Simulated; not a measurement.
Abridged output of a molecular run:

```
Functional definition: HF
1041 factors; integrals over basis functions are off by at most 1.0e-3 eV
mean field evaluation 1: about -52085.6037 eV, gradient 3.3e1 eV
mean field evaluation 2: about -52085.6141 eV, gradient 3.3e1 eV
mean field evaluation 4: about -52088.6745 eV, gradient 3.2e0 eV
mean field evaluation 8: about -52088.7330 eV, gradient 3.1e-4 eV
mean field -52088.73302047 eV, -1914.2256314910 hartree, gradient 2.3e-6 eV, S^2 0.000000; 0 other end points of the search recorded, 0 dependent functions left out
22 core orbitals not correlated: weight in the atoms' cores, before any rotation towards them, 1.000 or more for the frozen orbitals, at most 0.000 for the correlated occupied ones
reference -52088.73302047 eV, -1914.2256314910 hartree; 19, 19 occupied and 69, 69 virtual orbitals, 1041 factors
second order -22.38021801 eV of doubles, -0.00000000 eV of singles
cycle   1  -23.23809073 eV  change   -8.6e-1 eV  update   1.0e-1
cycle   2  -23.75576220 eV  change   -5.2e-1 eV  update   2.9e-2
cycle   3  -23.86823279 eV  change   -1.1e-1 eV  update   1.2e-2
cycle   4  -23.86666034 eV  change    1.6e-3 eV  update   2.5e-3
cycle   5  -23.86783459 eV  change   -1.2e-3 eV  update   9.1e-4
cycle   6  -23.86757350 eV  change    2.6e-4 eV  update   2.6e-4
cycle   7  -23.86743953 eV  change    1.3e-4 eV  update   1.2e-4
cycle   8  -23.86743899 eV  change    5.4e-7 eV  update   4.0e-5
perturbative correction -0.68238139 eV, -0.0250770535 hartree
Total energy: -52113.28284085 eV, -1915.1278207494 hartree
```

Its atoms:

```xyz
8

Cl    2.067    0.326    0.575
C     0.665    0.061   -0.459
C    -0.639   -0.067    0.315
Cl   -0.593   -1.448    1.412
Cl   -1.910   -0.326   -0.901
Cl   -0.989    1.406    1.219
H     0.577    0.906   -1.140
H     0.822   -0.858   -1.021
```

(1) Which basis set was used?
A. def2-SVP
B. cc-pV(T+d)Z
C. def2-SVPD
D. cc-pV(Q+d)Z

(2) Write the keys of the input that set method, charge and spin (a neutral closed shell needs none for the last two).

Results:

(1) A. It gives 110 functions.

(2) 
```yaml
correlation: {method: ccsd_t}
```

Wall-clock time of a run on this molecule (8 atoms): CCSD(T)/def2-SVP single point, 6 s. It ran on 4 threads of Arm Neoverse V1. The host was shared with other jobs. The program was a development build.
